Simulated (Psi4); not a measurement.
# CCSD(T)/6-311++G(3df,3pd) (sweep point 9) run of HF (hydrogen fluoride)

Aim: the vertical ionisation energy of HF (hydrogen fluoride) at CCSD(T)/6-311++G(3df,3pd) (sweep point 9), from 2 runs. The job is set up through a Python script.

Program for the calculation: Psi4 1.11.

### 1 The molecule

The species is HF (2 atoms), meant as a singlet with charge 0. SMILES: `F`. Geometry: relaxed at PBE0-D4/def2-TZVP.

Bond lengths: F1–H2 0.920 Å.

### 2 The energy at CCSD(T)/6-311++G(3df,3pd) (sweep point 9)

Contents of fh.py:

```python
import psi4

psi4.set_memory('1600 MB')
psi4.set_num_threads(1)
psi4.set_output_file('run.log', False)

molecule = psi4.geometry("""
0 1
F     -0.390000     0.144600    -0.196400
H      0.390000    -0.144600     0.196400
units angstrom
symmetry c1
""")

psi4.set_options({
    'basis': '6-311++G(3df,3pd)',
    'puream': True,
    'scf_type': 'pk',
    'num_frozen_docc': 1,
})

e = psi4.energy('ccsd(t)')
print(f'total energy {e:.8f} hartree = {e * 27.211386:.5f} eV')
```

On the command line:

```
$ python fh.py
```

run.log, shortened:

```text
[...]
  Running in c1 symmetry.
[...]
  Nuclear repulsion =    5.176952311050555
[...]
  Multiplicity = 1
[...]
  Nalpha       = 5
  Nbeta        = 5
[...]
    Number of basis functions: 57
[...]
   @RHF iter   1:  -100.01768355270727   -4.07913e-01   5.90756e-03 ADIIS/DIIS
[...]
   @RHF iter   9:  -100.05747817624291   -4.84590e-12   3.70766e-09 DIIS
[...]
    Orbital Energies [Eh]
    ---------------------
    Doubly Occupied:
       1A    -26.299555     2A     -1.601400     3A     -0.768234
       4A     -0.651033     5A     -0.651033
[...]
  @RHF Final Energy:  -100.05747817624291
   => Energetics <=
    Nuclear Repulsion Energy =              5.1769523110505551
    One-Electron Energy =                -150.5263482842705116
    Two-Electron Energy =                  45.2919177969770459
    Total Energy =                       -100.0574781762429240
[...]
 Multipole Moments:
 ------------------------------------------------------------------------------------
     Multipole            Electronic (a.u.)      Nuclear  (a.u.)        Total (a.u.)
 ------------------------------------------------------------------------------------
 L = 1.  Multiply by 2.5417464519 to convert [e a0] to [Debye]
 Dipole X            :          0.0000000           -0.0000000            0.0000000
 Dipole Y            :          0.0000000            0.0000000            0.0000000
 Dipole Z            :         -0.0957113            0.8627082            0.7669969
 Magnitude           :                                                    0.7669969
[...]
      * MP2 total energy                      = -100.332807757831290
[...]
      * CCSD total energy                     = -100.334244629617274
[...]
      * CCSD(T) total energy                  = -100.341372932474215
```

Standard output:

```text
total energy -100.34137293 hartree = -2730.42783 eV
```

Wall time 3.6 s (1 thread of AMD EPYC 9R45 (Zen 5), shared host); peak memory 0.34 GiB.

### 3 The doublet cation

Contents of run.py:

```python
import psi4

psi4.set_memory('1600 MB')
psi4.set_num_threads(1)
psi4.set_output_file('psi4.out', False)

molecule = psi4.geometry("""
1 2
F     -0.390000     0.144600    -0.196400
H      0.390000    -0.144600     0.196400
symmetry c1
""")

psi4.set_options(dict(basis='6-311++G(3df,3pd)', reference='uhf', puream=True, scf_type='pk', num_frozen_docc=1, maxiter=150))

e = psi4.energy('ccsd(t)', molecule=molecule)
print('E =', round(e, 9))
```

On the command line:

```
$ python run.py
```

psi4.out, shortened:

```text
[...]
  Running in c1 symmetry.
[...]
  Nuclear repulsion =    5.176952311050555
[...]
  Multiplicity = 2
[...]
  Nalpha       = 5
  Nbeta        = 4
[...]
    Number of basis functions: 57
[...]
   @UHF iter   1:   -99.47333766552657    1.36433e-01   6.75942e-03 ADIIS/DIIS
[...]
   @UHF iter  11:   -99.52986813757776   -4.40536e-13   1.56440e-09 DIIS
[...]
   @S^2 Observed:                7.544168252E-01
[...]
    Orbital Energies [Eh]
    ---------------------
    Alpha Occupied:
       1A    -26.984198     2A     -2.264849     3A     -1.386222
       4A     -1.372297     5A     -1.269669
    Alpha Virtual:
       6A     -0.207354     7A     -0.062808     8A     -0.010508
       9A      0.004178    10A      0.018223    11A      0.105054
      12A      0.178862    13A      0.187915    14A      0.245727
      15A      0.538025    16A      0.808981    17A      0.809782
      18A      0.998775    19A      0.999967    20A      1.029682
      21A      1.052833    22A      1.055021    23A      1.168022
      24A      1.745820    25A      1.762107    26A      1.770833
[...]
  @UHF Final Energy:   -99.52986813757776
   => Energetics <=
    Nuclear Repulsion Energy =              5.1769523110505551
    One-Electron Energy =                -144.5962000825696805
    Two-Electron Energy =                  39.8893796339413740
    Total Energy =                        -99.5298681375777647
  UHF NO Occupations:
  HONO-2 :    3  A 1.9995529
  HONO-1 :    4  A 1.9984498
[...]
 Multipole Moments:
 ------------------------------------------------------------------------------------
     Multipole            Electronic (a.u.)      Nuclear  (a.u.)        Total (a.u.)
 ------------------------------------------------------------------------------------
 L = 1.  Multiply by 2.5417464519 to convert [e a0] to [Debye]
 Dipole X            :          0.0000000           -0.0000000            0.0000000
 Dipole Y            :          0.0000000            0.0000000            0.0000000
 Dipole Z            :          0.0779555            0.8627082            0.9406637
 Magnitude           :                                                    0.9406637
[...]
      * MP2 total energy                      =  -99.731471833773554
[...]
      * CCSD total energy                     =  -99.744352980618203
[...]
      * CCSD(T) total energy                     =  -99.748307205634873
```

On the terminal:

```text
E = -99.748307206
```

Run time: 5.1 s. Hardware: 1 thread of AMD EPYC 9R45 (Zen 5), shared host; peak memory 0.35 GiB.

### 4 Outcome

Level: CCSD(T)/6-311++G(3df,3pd) (sweep point 9), 1 core orbital frozen.

| quantity | value |
| --- | --- |
| singlet HF: total energy | -100.34137 Eh |
| singlet HF: HOMO energy (Hartree–Fock orbitals) | -17.72 eV |
| singlet HF: LUMO energy (Hartree–Fock orbitals) | 1.17 eV |
| singlet HF: HOMO–LUMO gap (Hartree–Fock orbitals) | 18.89 eV |
| singlet HF: correlation energy (1 core orbital frozen) | -283.9 mEh |
| singlet HF: (T) correction | -7.13 mEh |
| singlet HF: T1 diagnostic | 0.010 |
| doublet cation: total energy | -99.74831 Eh |
| doublet cation: HOMO energy (Hartree–Fock orbitals) (highest over α and β) | -33.07 eV |
| doublet cation: LUMO energy (Hartree–Fock orbitals) (lowest over α and β) | -11.78 eV |
| doublet cation: correlation energy (1 core orbital frozen) | -218.4 mEh |
| doublet cation: (T) correction | -3.95 mEh |
| doublet cation: ⟨S²⟩ of the reference determinant | 0.754 |
| doublet cation: T1 diagnostic | 0.009 |
| vertical ionisation energy (to the doublet cation) | 16.138 eV |

In words: The vertical ionisation energy comes to 16.14 eV (372 kcal/mol). The triples (singlet HF) make up 2.5 % of the correlation energy. The triples (doublet cation) make up 1.8 % of the correlation energy.
